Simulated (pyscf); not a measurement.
**Addition: H₂C=CH–C≡N (SMILES C=CC#N) + CH₃• (SMILES [CH3]) -> •H₂C–CH(CH₃)–C≡N (SMILES [CH2]C(C)C#N)**

Gas phase, doublet surface, charge 0. Bonds broken: none. Bonds formed: C2–C8. PySCF, gas phase, ωB97X-D3(BJ)/def2-SVP geometries.

Transition state (Å):

```xyz
11

C      0.7403     0.1001    -0.0529
C     -0.4916    -0.3244     0.3517
C     -1.3314    -1.1093    -0.5287
N     -2.0021    -1.7373    -1.2326
H      1.0471     0.0369    -1.1000
H      1.4247     0.5676     0.6595
H     -0.7321    -0.3967     1.4161
C     -1.9283     1.4891     0.2895
H     -1.8865     1.7153    -0.7789
H     -2.8414     1.0128     0.6589
H     -1.4092     2.1741     0.9651
```

One imaginary mode, 489i cm⁻¹; descent along it reached the two sides named.

```csv
bond,change,reactant side (Å),saddle,product side
C2–C8,forms,3.6,2.314,1.541
```

Electronic energies relative to the separated reactants (eV):

```csv
level,barrier,reaction energy,reverse barrier
ωB97X-D3(BJ)/def2-TZVP,0.22,-1.23,1.45
PBE/def2-TZVP,0.14,-1.05,1.19
r²SCAN/def2-TZVP,0.15,-1.10,1.25
B3LYP-D3(BJ)/def2-TZVP,0.18,-1.00,1.18
PBE0-D3(BJ)/def2-TZVP,0.15,-1.25,1.40
M06-2X/def2-TZVP,0.26,-1.15,1.41
ωB97M-D3(BJ)/def2-TZVP,0.26,-1.12,1.38
HF/def2-TZVP,0.47,-0.87,1.34
```

With ωB97M-D3(BJ)/def2-TZVP energies and thermal terms (ideal gas, 1 atm, RRHO with modes under 100 cm⁻¹ raised to 100, one conformer, R ln 2 for chiral ones without a mode under 150 cm⁻¹), in eV:

```tsv
T (K)	ΔH‡	ΔG‡	ΔH	ΔG
298	0.31	0.72	-0.97	-0.53
600	0.32	1.15	-0.96	-0.09
900	0.34	1.56	-0.93	+0.34
1200	0.36	1.96	-0.89	+0.76
```

The same reactants have a lower exit, to H₃C–CH₂–CH•–C≡N (no saddle found, reaction energy -1.61 eV at ωB97M-D3(BJ)/def2-TZVP, against -1.12 eV here). •H₂C–CH(CH₃)–C≡N lies 0.50 eV over its isomer H₃C–CH₂–CH•–C≡N (electronic energy, ωB97M-D3(BJ)/def2-TZVP). One saddle was located; it need not be the lowest between these sides.
